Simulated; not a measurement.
## Wurtzite CdSe: elastic constant C13 by level of theory

No measured elastic constant is used here. B3LYP and r²SCAN are each at their own relaxed cell. LDA is at the measured cell, where it is under about 2 GPa of tension, so its place in the order depends on that choice of cell.

Put these levels in order of the elastic constant C13 that they give for wurtzite CdSe, smallest first: B3LYP (VWN-RPA form), LDA at the measured cell, r²SCAN.

B3LYP (VWN-RPA form) (29.2 GPa), LDA at the measured cell (31.9 GPa), r²SCAN (37.1 GPa)

Unless a cell is named, each level is at its own relaxed cell (r²SCAN 28.87, B3LYP (VWN-RPA form) 30.37 Å³/atom).

Values are at the level's own relaxed cell; LDA at the measured cell. Cutoffs and k meshes differ between the levels. The program's density-functional and Hartree–Fock values are scalar-relativistic unless marked +SOC, with PAW data made under PBE.
